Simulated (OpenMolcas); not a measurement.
**B2NH5 (SMILES BNB): a chain of runs**

Aim: the energy (HF/ANO-RCC-MB), then the energy (CASSCF(2,2)/ANO-RCC-VDZP), then the energy along one coordinate (CASPT2(2,2)/ANO-RCC-VDZP), then the energy along one coordinate (SC-NEVPT2(2,2)/ANO-RCC-VDZP), then the energy along one coordinate (MC-PDFT[tPBE](2,2)/ANO-RCC-VDZP) of B2NH5. 

The results are computed with OpenMolcas 26.06.

## Step 1: The molecule

B2NH5: 8 atoms, total charge 0, spin state singlet. As SMILES, `BNB`. The coordinates come from a PBE0-D4/def2-TZVP relaxation.

Bond lengths: B1–N2 1.417 Å, N2–B3 1.417 Å, B1–H4 1.194 Å, B1–H5 1.197 Å, N2–H6 1.011 Å, B3–H7 1.197 Å, B3–H8 1.194 Å. Angles: B1–N2–B3 125.8°, B1–N2–H6 117.1°, B3–N2–H6 117.1°, N2–B1–H4 118.5°, N2–B1–H5 119.5°, N2–B3–H7 119.4°, N2–B3–H8 118.5°, H4–B1–H5 122.0°, H7–B3–H8 122.0°.

## Step 2: The energy at HF/ANO-RCC-MB (DKH2) (run 1)

input.xyz

```xyz
8

B     -0.828200     0.654900    -0.693300
N      0.260000     0.377700     0.170800
B      0.695200    -0.910900     0.567700
H     -1.449400    -0.261400    -1.140100
H     -1.097800     1.791200    -0.954100
H      0.771000     1.169500     0.536500
H      1.631600    -1.014200     1.305600
H      0.109700    -1.864100     0.150900
```

step1.input

```
&GATEWAY
  Coord=input.xyz
  Basis=ANO-RCC-MB
  Group=NoSym

&SEWARD

&SCF
  PrOrbitals=0

&LOCALISATION
  Occupied
  Freeze
  Pipek-Mezey

&LOCALISATION
  FileOrb=$Project.LocOrb
  Virtual
  Pipek-Mezey
```

Command:

```sh
$ export MOLCAS_MEM=1860
$ pymolcas step1.input > step1.log
```

Standard output:

```text
--- Start Module: gateway ---
[...]
--- Stop Module: gateway /rc=_RC_ALL_IS_WELL_ ---
[...]
      Basis functions           20
[...]
       Convergence after   9 Iterations
[...]
::    Total SCF energy                               -106.6893027337
[...]
      Total spin, S                                     0.0000000000
[...]
      Total electronic charge=   22.000000
      Total            charge=   -0.000000
[...]
      Dipole Moment (debye):
      Origin of the operator (angstrom)=    0.0522    0.0558    0.0221
                   X=  7.4104E-01               Y=  1.1490E+00               Z=  5.3049E-01           Total=  1.4665E+00
      Quadrupole Moment (debye*angstrom):
[...]
--- Start Module: localisation ---
[...]
--- Stop Module: localisation /rc=_RC_ALL_IS_WELL_ ---
--- Start Module: localisation ---
[...]
--- Stop Module: localisation /rc=_RC_ALL_IS_WELL_ ---
[...]
```

It took 7.2 s on 1 thread of AMD EPYC 7R43 (Zen 3), shared host; peak memory 0.37 GiB.

## Step 3: A single-point energy at CASSCF(2,2)/ANO-RCC-VDZP (DKH2) (run 2)

input.xyz is that of step 2.

step2.inp

```
* B2H5N CASSCF

&gateway
 coord = input.xyz
 basis = ANO-RCC-MB
 group = NoSym

&seward

&rasscf
 fileorb = $CurrDir/step1.LocOrb
 alter = 2
 1 4 11
 1 12 15
 spin = 1
 nactel = 2 0 0
 inactive = 10
 ras2 = 2
 orblisting = Nothing
>>> COPY $Project.RunFile RUNFIL1
>>> COPY $Project.RasOrb INPORB

&gateway
 coord = input.xyz
 basis = ANO-RCC-VDZP
 group = NoSym

&seward
>>> COPY $Project.RunFile RUNFIL2

&expbas

&rasscf
 fileorb = $Project.ExpOrb
 spin = 1
 nactel = 2 0 0
 inactive = 10
 ras2 = 2
 orblisting = Nothing
 orbappear = Compact
```

Command:

```sh
$ export MOLCAS_MEM=1860
$ pymolcas step2.inp > step2.log
```

Standard output:

```text
--- Start Module: gateway ---
[...]
      Basis functions           20
[...]
      Number of active orbitals                  2
[...]
      Spin quantum number                      0.0
[...]
      Active orbitals                            2
[...]
      Number of CSFs                             3
[...]
      Number of root(s) required                 1
[...]
      Convergence after 14 iterations
[...]
      printout of CI-coefficients larger than  0.05 for root  1
      energy=    -106.699477
      conf/sym  11     Coeff  Weight
             1  20   0.99739 0.99479
             3  02  -0.07220 0.00521
      Natural orbitals and occupation numbers for root  1
      sym 1:   1.989573   0.010427
      ************************************************************************************************************************
      *                                                    Final results                                                     *
[...]
::    RASSCF root number  1 Total energy:   -106.69947686
[...]
      Basis functions           67
[...]
      Convergence after 16 iterations
[...]
      Natural orbitals and occupation numbers for root  1
      sym 1:   1.989899   0.010101
      ************************************************************************************************************************
      *                                                    Final results                                                     *
[...]
::    RASSCF root number  1 Total energy:   -106.87308656
[...]
      Total electronic charge=   22.000000
      Total            charge=   -0.000000
[...]
      Dipole Moment (debye):
      Origin of the operator (angstrom)=    0.0522    0.0558    0.0221
                   X=  5.9237E-01               Y=  8.6261E-01               Z=  4.2653E-01           Total=  1.1300E+00
      Quadrupole Moment (debye*angstrom):
[...]
```

Run time: 24 s. Hardware: 1 thread of AMD EPYC 7R43 (Zen 3), shared host; peak memory 0.42 GiB.

## Step 4: An energy scan at CASPT2(2,2)/ANO-RCC-VDZP (DKH2, ipea shift 0.25 Eh, pt2 variant SS) (run 3)

step3.inp

```
* B2H5N CASPT2
>>> COPY $CurrDir/step2.RasOrb $Project.RasOrb
>>> ForEach K in (1, 2, 3, 4, 5, 6, 7, 8, 9)

&GATEWAY
  Coord = $CurrDir/point$K.xyz
  Basis = ANO-RCC-VDZP
  Group = NoSym

&SEWARD

&RASSCF
  FileOrb = $Project.RasOrb
  Spin = 1
  Nactel = 2 0 0
  Inactive = 10
  Ras2 = 2
  OrbListing = Nothing
  OrbAppear = Compact

&CASPT2
  Imaginary = 0.2
  Frozen = 3
>>> EndDo
```

Command:

```sh
$ export MOLCAS_MEM=1860
$ pymolcas step3.inp > step3.log
```

Standard output:

```text
[...]
      Basis functions           67
[...]
      Number of active orbitals                  2
[...]
      Spin quantum number                      0.0
[...]
      Active orbitals                            2
[...]
      Number of CSFs                             3
[...]
      Number of root(s) required                 1
[...]
      Convergence after 14 iterations
[...]
      printout of CI-coefficients larger than  0.05 for root  1
      energy=    -106.850530
      conf/sym  11     Coeff  Weight
             1  20   0.99836 0.99673
             3  02  -0.05719 0.00327
      Natural orbitals and occupation numbers for root  1
      sym 1:   1.993459   0.006541
      ************************************************************************************************************************
      *                                                    Final results                                                     *
[...]
::    RASSCF root number  1 Total energy:   -106.85053006
[...]
::    CASPT2 Root  1     Total energy:   -107.18738484
[...]
      Convergence after 13 iterations
[...]
      Natural orbitals and occupation numbers for root  1
      sym 1:   1.989896   0.010104
      ************************************************************************************************************************
      *                                                    Final results                                                     *
[...]
      Convergence after 14 iterations
[...]
      Convergence after 13 iterations
[...]
      Convergence after 11 iterations
[...]
::    RASSCF root number  1 Total energy:   -106.65381342
[...]
::    CASPT2 Root  1     Total energy:   -106.96920517
[...]
      Convergence after  9 iterations
[...]
::    RASSCF root number  1 Total energy:   -106.64793437
[...]
      Reference weight:           0.89630
[...]
::    CASPT2 Root  1     Total energy:   -106.96016592
[...]
```

It took 3 min on 1 thread of AMD EPYC 7R43 (Zen 3), shared host; peak memory 0.42 GiB.

The scan, from its lowest point:

| N2–B1 (Å) | energy (kJ/mol) |
| --- | --- |
| 1.275 | 57.6 |
| 1.417 | 0.0 |
| 1.559 | 24.2 |
| 1.771 | 120.5 |
| 2.055 | 270.6 |
| 2.409 | 428.2 |
| 2.834 | 554.3 |
| 3.401 | 630.5 |
| 4.251 | 654.2 |

## Step 5: An energy scan at SC-NEVPT2(2,2)/ANO-RCC-VDZP (DKH2, pt2 variant SC-NEVPT2) (run 4)

step4.input

```
>>> EXPORT MOLCAS_PRINT=2
>>> COPY $CurrDir/step2.RasOrb $Project.RasOrb
>>> ForEach K in (1, 2, 3, 4, 5, 6, 7, 8, 9)
&GATEWAY
COORD=$CurrDir/point$K.xyz
BASIS=ANO-RCC-VDZP
GROUP=NoSym
&SEWARD
&RASSCF
FILEORB=$Project.RasOrb
SPIN=1
NACTEL=2 0 0
INACTIVE=10
RAS2=2
ORBLISTING=Nothing
ORBAPPEAR=Compact
&CASPT2
SC-NEVPT2
FROZEN=3
>>> EndDo
```

Command:

```sh
$ export MOLCAS_MEM=1860
$ pymolcas step4.input > step4.log
```

Standard output:

```text
--- Start Module: gateway ---
[...]
      Basis functions           67
[...]
      Number of active orbitals                  2
[...]
      Spin quantum number                      0.0
[...]
      Active orbitals                            2
[...]
      Number of CSFs                             3
[...]
      Number of root(s) required                 1
[...]
      Convergence after 14 iterations
[...]
      printout of CI-coefficients larger than  0.05 for root  1
      energy=    -106.850530
      conf/sym  11     Coeff  Weight
             1  20   0.99836 0.99673
             3  02  -0.05719 0.00327
      Natural orbitals and occupation numbers for root  1
      sym 1:   1.993459   0.006541
      ************************************************************************************************************************
      *                                                    Final results                                                     *
[...]
::    RASSCF root number  1 Total energy:   -106.85053006
[...]
::    SC-NEVPT2 Root  1     Total energy:   -107.18434860
[...]
      Convergence after 13 iterations
[...]
      Natural orbitals and occupation numbers for root  1
      sym 1:   1.989896   0.010104
      ************************************************************************************************************************
      *                                                    Final results                                                     *
[...]
      Convergence after 14 iterations
[...]
      Convergence after 13 iterations
[...]
      Convergence after 11 iterations
[...]
::    RASSCF root number  1 Total energy:   -106.65381342
[...]
::    SC-NEVPT2 Root  1     Total energy:   -106.96444665
[...]
      Convergence after  9 iterations
[...]
::    RASSCF root number  1 Total energy:   -106.64793437
[...]
::    SC-NEVPT2 Root  1     Total energy:   -106.95563387
[...]
```

Wall time 2.3 min (1 thread of AMD EPYC 7R43 (Zen 3), shared host); peak memory 0.43 GiB.

The scan, from its lowest point:

| N2–B1 (Å) | energy (kJ/mol) |
| --- | --- |
| 1.275 | 60.2 |
| 1.417 | 0.0 |
| 1.559 | 21.7 |
| 1.771 | 114.9 |
| 2.055 | 263.4 |
| 2.409 | 424.0 |
| 2.834 | 557.6 |
| 3.401 | 637.6 |
| 4.251 | 660.7 |

## Step 6: An energy scan at MC-PDFT[tPBE](2,2)/ANO-RCC-VDZP (DKH2) (run 5)

step5.input

```
* B2H5N MC-PDFT
>>> EXPORT MOLCAS_PRINT=2
>>> COPY $CurrDir/step2.RasOrb $Project.RasOrb
>>> ForEach K in (1, 2, 3, 4, 5, 6, 7, 8, 9)
&GATEWAY
Coord = $CurrDir/point$K.xyz
Basis = ANO-RCC-VDZP
Group = NoSym
&SEWARD
&RASSCF
FileOrb = $Project.RasOrb
Spin = 1
Nactel = 2 0 0
Inactive = 10
Ras2 = 2
OrbListing = Nothing
OrbAppear = Compact
&MCPDFT
KSDFT = T:PBE
>>> EndDo
```

Command:

```sh
$ export MOLCAS_MEM=1860
$ pymolcas step5.input > step5.log
```

Standard output:

```text
--- Start Module: gateway ---
[...]
      Basis functions           67
[...]
      Number of active orbitals                  2
[...]
      Spin quantum number                      0.0
[...]
      Active orbitals                            2
[...]
      Number of CSFs                             3
[...]
      Number of root(s) required                 1
[...]
      Convergence after 14 iterations
[...]
      printout of CI-coefficients larger than  0.05 for root  1
      energy=    -106.850530
      conf/sym  11     Coeff  Weight
             1  20   0.99836 0.99673
             3  02  -0.05719 0.00327
      Natural orbitals and occupation numbers for root  1
      sym 1:   1.993459   0.006541
      ************************************************************************************************************************
      *                                                    Final results                                                     *
[...]
::    RASSCF root number  1 Total energy:   -106.85053006
[...]
::    MCPDFT root number  1 Total energy:   -107.36609346
[...]
      Convergence after 13 iterations
[...]
      Natural orbitals and occupation numbers for root  1
      sym 1:   1.989896   0.010104
      ************************************************************************************************************************
      *                                                    Final results                                                     *
[...]
      Convergence after 14 iterations
[...]
      Convergence after 13 iterations
[...]
      Convergence after 11 iterations
[...]
::    RASSCF root number  1 Total energy:   -106.65381342
[...]
::    MCPDFT root number  1 Total energy:   -107.13874188
[...]
      Convergence after  9 iterations
[...]
::    RASSCF root number  1 Total energy:   -106.64793437
[...]
::    MCPDFT root number  1 Total energy:   -107.12826480
[...]
```

It took 2.1 min on 1 thread of AMD EPYC 7R43 (Zen 3), shared host; peak memory 0.42 GiB.

The scan, from its lowest point:

| N2–B1 (Å) | energy (kJ/mol) |
| --- | --- |
| 1.275 | 53.4 |
| 1.417 | 0.0 |
| 1.559 | 26.1 |
| 1.771 | 122.8 |
| 2.055 | 271.4 |
| 2.409 | 427.9 |
| 2.834 | 560.8 |
| 3.401 | 650.3 |
| 4.251 | 677.8 |

## Step 7: Results

| quantity | value |
| --- | --- |
| run 1, HF/ANO-RCC-MB: total energy | -106.68930 Eh |
| run 1, HF/ANO-RCC-MB: dipole moment | 1.47 D |
| run 1, HF/ANO-RCC-MB: HOMO energy | -13.86 eV |
| run 1, HF/ANO-RCC-MB: LUMO energy | 1.93 eV |
| run 1, HF/ANO-RCC-MB: HOMO–LUMO gap | 15.79 eV |
| run 2, CASSCF(2,2)/ANO-RCC-VDZP: total energy | -106.87309 Eh |
| run 2, CASSCF(2,2)/ANO-RCC-VDZP: dipole moment (CASSCF density) | 1.13 D |
| run 3, CASPT2(2,2)/ANO-RCC-VDZP: lowest energy of the scan | -107.20933 Eh |
| run 4, SC-NEVPT2(2,2)/ANO-RCC-VDZP: lowest energy of the scan | -107.20728 Eh |
| run 5, MC-PDFT[tPBE](2,2)/ANO-RCC-VDZP: lowest energy of the scan | -107.38644 Eh |
